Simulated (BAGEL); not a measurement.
# One shape, several levels: C4H5N (cyclopropanecarbonitrile)

We compute a comparison of 3 runs (HF/3-21G, HF/6-31G*, HF/def2-SVP) of C4H5N (cyclopropanecarbonitrile). 

Program for the calculation: BAGEL 1.2.2.

3 further runs of the same task are left out: 2 that didn't finish, 1 set aside as unsound or not needed. Runs told in other sessions of the task aren't counted.

### 1 Starting point

The species is C4H5N (10 atoms), meant as a singlet with charge 0. SMILES: `N#CC1CC1`. The C5–H10 distance was set to 2.381 Å, away from the relaxed value. At this shape a bond of the SMILES string is far longer than usual.

Bond lengths: N1–C2 1.151 Å, C2–C3 1.431 Å, C3–C4 1.509 Å, C3–C5 1.509 Å, C4–C5 1.487 Å, C3–H6 1.083 Å, C4–H7 1.082 Å, C4–H8 1.082 Å, C5–H9 1.082 Å. Some angles: N1–C2–C3 179.6°, C2–C3–C4 119.0°, C2–C3–C5 119.0°, C4–C3–C5 59.1°, C3–C4–C5 60.5°, C3–C5–C4 60.5°, C2–C3–H6 114.1°, C4–C3–H6 117.4°, C5–C3–H6 117.4°, C3–C4–H7 116.4°.

### 2 The energy at HF/3-21G (density fitting with cc-pvqz-jkfit) (run 1)

Contents of input.json:

```json
{ "bagel": [

{
  "title": "molecule",
  "basis": "3-21g",
  "df_basis": "cc-pvqz-jkfit",
  "angstrom": true,
  "geometry": [
    { "atom": "N", "xyz": [      -1.701587,      -2.511027,       2.397987 ] },
    { "atom": "C", "xyz": [      -1.120257,      -1.933887,       1.589327 ] },
    { "atom": "C", "xyz": [      -0.407267,      -1.212427,       0.580267 ] },
    { "atom": "C", "xyz": [      -1.042307,      -1.030727,      -0.776023 ] },
    { "atom": "C", "xyz": [      -0.924557,       0.134673,       0.140297 ] },
    { "atom": "H", "xyz": [       0.666963,      -1.347647,       0.614247 ] },
    { "atom": "H", "xyz": [      -0.380377,      -1.090697,      -1.629873 ] },
    { "atom": "H", "xyz": [      -2.020677,      -1.468747,      -0.921333 ] },
    { "atom": "H", "xyz": [      -1.822107,       0.496323,       0.623827 ] },
    { "atom": "H", "xyz": [       0.713040,       1.798120,      -0.326610 ] }
  ]
},

{
  "title": "hf"
},

{
  "title": "print",
  "file": "orbitals.molden",
  "orbitals": true
}

]}
```

Launch:

```console
$ BAGEL_NUM_THREADS=1 BAGEL input.json > input.out
```

The log of the run:

```text
* using 1 threads per process

  ===============================================================
  ===============================================================

  *** Geometry ***

  { "atom" : "N", "xyz" : [     -3.215533,     -4.745153,      4.531539 ] },
  { "atom" : "C", "xyz" : [     -2.116979,     -3.654517,      3.003393 ] },
  { "atom" : "C", "xyz" : [     -0.769623,     -2.291155,      1.096546 ] },
  { "atom" : "C", "xyz" : [     -1.969675,     -1.947792,     -1.466471 ] },
  { "atom" : "C", "xyz" : [     -1.747160,      0.254495,      0.265123 ] },
  { "atom" : "H", "xyz" : [      1.260377,     -2.546684,      1.160759 ] },
  { "atom" : "H", "xyz" : [     -0.718808,     -2.061119,     -3.080014 ] },
  { "atom" : "H", "xyz" : [     -3.818526,     -2.775530,     -1.741067 ] },
  { "atom" : "H", "xyz" : [     -3.443283,      0.937915,      1.178862 ] },
  { "atom" : "H", "xyz" : [      1.347450,      3.397954,     -0.617203 ] },

  Number of auxiliary basis functions:      785

  Since a DF basis is specified, we compute 2- and 3-index integrals:
    o Being stored without compression. Storage requirement is 0.019 GB

  Number of basis functions:       55
  Number of electrons      :       36

    * METHOD: MOLECULE                             0.60

  *** RHF ***

  === Nuclear Repulsion ===
   145.3057812847

      * DIIS with orbital gradients will be used.

  === RHF iteration (3-21g) ===
      0       -207.23141355          0.02381033           0.07
      1       -207.31643267          0.01979736           0.07
      2       -207.39353310          0.00303981           0.07
      3       -207.39705928          0.00114828           0.07
      4       -207.39752288          0.00037003           0.07
      5       -207.39757928          0.00011495           0.07
      6       -207.39758557          0.00003762           0.07
      7       -207.39758648          0.00001363           0.07
      8       -207.39758656          0.00000922           0.07
      9       -207.39758659          0.00000469           0.07
     10       -207.39758660          0.00000271           0.07
     11       -207.39758661          0.00000129           0.07
     12       -207.39758661          0.00000046           0.07
     13       -207.39758661          0.00000017           0.07
     14       -207.39758661          0.00000008           0.07
     15       -207.39758661          0.00000006           0.07
     16       -207.39758661          0.00000002           0.07
     17       -207.39758661          0.00000001           0.07
     18       -207.39758661          0.00000001           0.07
    * SCF iteration converged.

    * Permanent dipole moment:
           (   -0.312415,    -0.308363,     1.126236) a.u.

    * METHOD: HF                                   1.45

    * METHOD: PRINT                                0.01

  ===============================================================
```

Run time: 2.2 s. Hardware: 1 thread of Arm Neoverse V1, shared host; peak memory 0.11 GiB.

### 3 The energy at HF/6-31G(d) (density fitting with cc-pvqz-jkfit, spherical functions) (run 2)

Contents of job.json:

```json
{ "bagel" : [

{
  "title" : "molecule",
  "basis" : "6-31gs.json",
  "df_basis" : "cc-pvqz-jkfit",
  "angstrom" : true,
  "geometry" : [
    { "atom" : "N", "xyz" : [      -1.701587,      -2.511027,       2.397987 ] },
    { "atom" : "C", "xyz" : [      -1.120257,      -1.933887,       1.589327 ] },
    { "atom" : "C", "xyz" : [      -0.407267,      -1.212427,       0.580267 ] },
    { "atom" : "C", "xyz" : [      -1.042307,      -1.030727,      -0.776023 ] },
    { "atom" : "C", "xyz" : [      -0.924557,       0.134673,       0.140297 ] },
    { "atom" : "H", "xyz" : [       0.666963,      -1.347647,       0.614247 ] },
    { "atom" : "H", "xyz" : [      -0.380377,      -1.090697,      -1.629873 ] },
    { "atom" : "H", "xyz" : [      -2.020677,      -1.468747,      -0.921333 ] },
    { "atom" : "H", "xyz" : [      -1.822107,       0.496323,       0.623827 ] },
    { "atom" : "H", "xyz" : [       0.713040,       1.798120,      -0.326610 ] }
  ]
},

{ "title" : "hf", "charge" : 0 },

{ "title" : "print", "file" : "orbitals.molden", "orbitals" : true }

]}
```

The basis set 6-31G* is read from a file made from the Basis Set Exchange's data (not shown).

Launch:

```console
$ BAGEL_NUM_THREADS=1 BAGEL job.json > job.out
```

The log of the run:

```text
* using 1 threads per process

  ===============================================================
  ===============================================================

  *** Geometry ***

  { "atom" : "N", "xyz" : [     -3.215533,     -4.745153,      4.531539 ] },
  { "atom" : "C", "xyz" : [     -2.116979,     -3.654517,      3.003393 ] },
  { "atom" : "C", "xyz" : [     -0.769623,     -2.291155,      1.096546 ] },
  { "atom" : "C", "xyz" : [     -1.969675,     -1.947792,     -1.466471 ] },
  { "atom" : "C", "xyz" : [     -1.747160,      0.254495,      0.265123 ] },
  { "atom" : "H", "xyz" : [      1.260377,     -2.546684,      1.160759 ] },
  { "atom" : "H", "xyz" : [     -0.718808,     -2.061119,     -3.080014 ] },
  { "atom" : "H", "xyz" : [     -3.818526,     -2.775530,     -1.741067 ] },
  { "atom" : "H", "xyz" : [     -3.443283,      0.937915,      1.178862 ] },
  { "atom" : "H", "xyz" : [      1.347450,      3.397954,     -0.617203 ] },

  Number of auxiliary basis functions:      785

  Since a DF basis is specified, we compute 2- and 3-index integrals:
    o Being stored without compression. Storage requirement is 0.040 GB

  Number of basis functions:       80
  Number of electrons      :       36

    * METHOD: MOLECULE                             0.69

  *** RHF ***

  === Nuclear Repulsion ===
   145.3057812847

      * DIIS with orbital gradients will be used.

  === RHF iteration (6-31gs.json) ===
      0       -208.33403252          0.02029161           0.11
      1       -208.46940880          0.01624630           0.10
      2       -208.56857945          0.00281765           0.10
      3       -208.57326749          0.00127250           0.10
      4       -208.57410045          0.00033086           0.10
      5       -208.57417896          0.00014178           0.11
      6       -208.57419523          0.00004539           0.10
      7       -208.57419762          0.00001419           0.10
      8       -208.57419778          0.00000779           0.10
      9       -208.57419783          0.00000446           0.10
     10       -208.57419785          0.00000253           0.10
     11       -208.57419786          0.00000112           0.10
     12       -208.57419787          0.00000062           0.10
     13       -208.57419787          0.00000022           0.10
     14       -208.57419787          0.00000009           0.10
     15       -208.57419787          0.00000006           0.10
     16       -208.57419787          0.00000003           0.10
     17       -208.57419787          0.00000001           0.10
     18       -208.57419787          0.00000001           0.10
    * SCF iteration converged.

    * Permanent dipole moment:
           (   -0.277453,    -0.224794,     1.154082) a.u.

    * METHOD: HF                                   2.20

    * METHOD: PRINT                                0.02

  ===============================================================
```

Wall time 3.3 s (1 thread of Arm Neoverse V1, shared host); peak memory 0.15 GiB.

### 4 A single-point energy at HF/def2-SVP (density fitting with cc-pvqz-jkfit) (run 3)

Contents of calc.json:

```json
{ "bagel" : [

{
  "title" : "molecule",
  "basis" : "svp",
  "df_basis" : "cc-pvqz-jkfit",
  "angstrom" : "true",
  "geometry" : [
    { "atom" : "N", "xyz" : [      -1.701587,      -2.511027,       2.397987 ] },
    { "atom" : "C", "xyz" : [      -1.120257,      -1.933887,       1.589327 ] },
    { "atom" : "C", "xyz" : [      -0.407267,      -1.212427,       0.580267 ] },
    { "atom" : "C", "xyz" : [      -1.042307,      -1.030727,      -0.776023 ] },
    { "atom" : "C", "xyz" : [      -0.924557,       0.134673,       0.140297 ] },
    { "atom" : "H", "xyz" : [       0.666963,      -1.347647,       0.614247 ] },
    { "atom" : "H", "xyz" : [      -0.380377,      -1.090697,      -1.629873 ] },
    { "atom" : "H", "xyz" : [      -2.020677,      -1.468747,      -0.921333 ] },
    { "atom" : "H", "xyz" : [      -1.822107,       0.496323,       0.623827 ] },
    { "atom" : "H", "xyz" : [       0.713040,       1.798120,      -0.326610 ] }
  ]
},

{
  "title" : "hf"
},

{
  "title" : "print",
  "file" : "orbitals.molden",
  "orbitals" : "true"
}

]}
```

Launch:

```console
$ BAGEL_NUM_THREADS=1 BAGEL calc.json > calc.out
```

The log of the run:

```text
* using 1 threads per process

  ===============================================================
  ===============================================================

  *** Geometry ***

  { "atom" : "N", "xyz" : [     -3.215533,     -4.745153,      4.531539 ] },
  { "atom" : "C", "xyz" : [     -2.116979,     -3.654517,      3.003393 ] },
  { "atom" : "C", "xyz" : [     -0.769623,     -2.291155,      1.096546 ] },
  { "atom" : "C", "xyz" : [     -1.969675,     -1.947792,     -1.466471 ] },
  { "atom" : "C", "xyz" : [     -1.747160,      0.254495,      0.265123 ] },
  { "atom" : "H", "xyz" : [      1.260377,     -2.546684,      1.160759 ] },
  { "atom" : "H", "xyz" : [     -0.718808,     -2.061119,     -3.080014 ] },
  { "atom" : "H", "xyz" : [     -3.818526,     -2.775530,     -1.741067 ] },
  { "atom" : "H", "xyz" : [     -3.443283,      0.937915,      1.178862 ] },
  { "atom" : "H", "xyz" : [      1.347450,      3.397954,     -0.617203 ] },

  Number of auxiliary basis functions:      785

  Since a DF basis is specified, we compute 2- and 3-index integrals:
    o Being stored without compression. Storage requirement is 0.057 GB

  Number of basis functions:       95
  Number of electrons      :       36

    * METHOD: MOLECULE                             0.71

  *** RHF ***

  === Nuclear Repulsion ===
   145.3057812847

      * DIIS with orbital gradients will be used.

  === RHF iteration (svp) ===
      0       -208.19031540          0.01564897           0.13
      1       -208.34109710          0.01157189           0.12
      2       -208.41523623          0.00217555           0.12
      3       -208.41970116          0.00099808           0.12
      4       -208.42038511          0.00028032           0.12
      5       -208.42046816          0.00013187           0.12
      6       -208.42048698          0.00004590           0.12
      7       -208.42049037          0.00001213           0.12
      8       -208.42049054          0.00000553           0.13
      9       -208.42049059          0.00000341           0.12
     10       -208.42049061          0.00000216           0.12
     11       -208.42049062          0.00000089           0.12
     12       -208.42049062          0.00000054           0.12
     13       -208.42049062          0.00000022           0.12
     14       -208.42049062          0.00000007           0.13
     15       -208.42049062          0.00000004           0.12
     16       -208.42049062          0.00000002           0.12
     17       -208.42049062          0.00000001           0.12
     18       -208.42049062          0.00000001           0.13
    * SCF iteration converged.

    * Permanent dipole moment:
           (   -0.259566,    -0.212573,     1.140612) a.u.

    * METHOD: HF                                   2.62

    * METHOD: PRINT                                0.02

  ===============================================================
```

Wall time 3.6 s (1 thread of Arm Neoverse V1, shared host); peak memory 0.18 GiB.

### 5 All runs side by side

| run | level | energy (Eh) | dipole moment (D) | HOMO energy (eV) | LUMO energy (eV) | wall time |
| --- | --- | --- | --- | --- | --- | --- |
| 1 | HF/3-21G (density fitting with cc-pvqz-jkfit) | -207.397587 | 3.07 | -9.33 | 0.15 | 2.2 s |
| 2 | HF/6-31G* (density fitting with cc-pvqz-jkfit, spherical functions) | -208.574198 | 3.07 | -9.41 | -0.05 | 3.3 s |
| 3 | HF/def2-SVP (density fitting with cc-pvqz-jkfit) | -208.420491 | 3.02 | -9.60 | -0.30 | 3.6 s |

### 6 Summary of results

```
            quantity          value
 run 3: total energy  -208.42049 Eh
run 3: dipole moment         3.02 D
  run 3: HOMO energy       -9.60 eV
  run 3: LUMO energy       -0.30 eV
run 3: HOMO–LUMO gap        9.30 eV
```

**Reading.** The dipole moment (its size) runs from 3.02 D (HF/def2-SVP) to 3.07 D (HF/3-21G). The HOMO–LUMO gap runs from 9.30 eV (HF/def2-SVP) to 9.47 eV (HF/3-21G). In all runs a closed-shell determinant meets a far-stretched bond; if it breaks into open shells, such a determinant describes it badly, and no broken-symmetry solution was shown. All runs together took 9.1 s, the longest 3.6 s.
